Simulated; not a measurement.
in.yaml

```yaml
crystal:
  periodic: [false, false, false]
  atoms:
    - {symbol: C, position_ang: [0.000000, 0.000000, 0.366733]}
    - {symbol: H, position_ang: [0.000000, 0.000000, 1.455195]}
    - {symbol: F, position_ang: [0.000000, 1.258200, -0.103017]}
    - {symbol: F, position_ang: [1.089633, -0.629100, -0.103017]}
    - {symbol: F, position_ang: [-1.089633, -0.629100, -0.103017]}
basis:
  gaussian: {orbitals: 6-31G}
magnetization: {spin_polarized: false}
correlation: {method: ccsd_t, electrons: outside_noble_gas}
```

```sh
$ dft run in.yaml --threads 1 --pin off --events-out ev --progress --plain --max-ram 4096MiB --backend cpu
```

Log:

```
384 factors; integrals over basis functions are off by at most 2.2e-4 eV
mean field evaluation 1: about -9157.7812 eV, gradient 3.6e1 eV
mean field evaluation 2: about -9157.7880 eV, gradient 3.6e1 eV
mean field evaluation 4: about -9160.8846 eV, gradient 2.5e0 eV
mean field evaluation 8: about -9160.9091 eV, gradient 8.4e-5 eV
mean field evaluation 16: about -9160.8751 eV, gradient 2.5e0 eV
mean field -9160.90906285 eV, -336.6571985726 hartree, gradient 1.4e-6 eV, S^2 0.000000; 0 other end points of the search recorded, 0 dependent functions left out
4 core orbitals not correlated: weight in the atoms' cores, before any rotation towards them, 1.000 or more for the frozen orbitals, at most 0.000 for the correlated occupied ones
reference -9160.90906285 eV, -336.6571985726 hartree; 13, 13 occupied and 21, 21 virtual orbitals, 384 factors
second order -12.25125989 eV of doubles, -0.00000000 eV of singles
cycle   1  -11.99744772 eV  change    2.5e-1 eV  update   8.6e-2
cycle   2  -12.32673391 eV  change   -3.3e-1 eV  update   2.3e-2
cycle   3  -12.41348829 eV  change   -8.7e-2 eV  update   1.1e-2
cycle   4  -12.41156725 eV  change    1.9e-3 eV  update   1.8e-3
cycle   5  -12.41070596 eV  change    8.6e-4 eV  update   7.6e-4
cycle   6  -12.41070607 eV  change   -1.1e-7 eV  update   2.0e-4
cycle   7  -12.41052392 eV  change    1.8e-4 eV  update   5.4e-5
cycle   8  -12.41049641 eV  change    2.8e-5 eV  update   1.4e-5
perturbative correction -0.21997605 eV, -0.0080839707 hartree
Total energy: -9173.53953531 eV, -337.1213598742 hartree
```

For the same geometry and basis RCCSDT(Q) lies 48.0 meV lower.

Ran on 1 thread of AMD EPYC 7R13, shared host: 0.67 s wall, 0.12 GiB peak host memory.
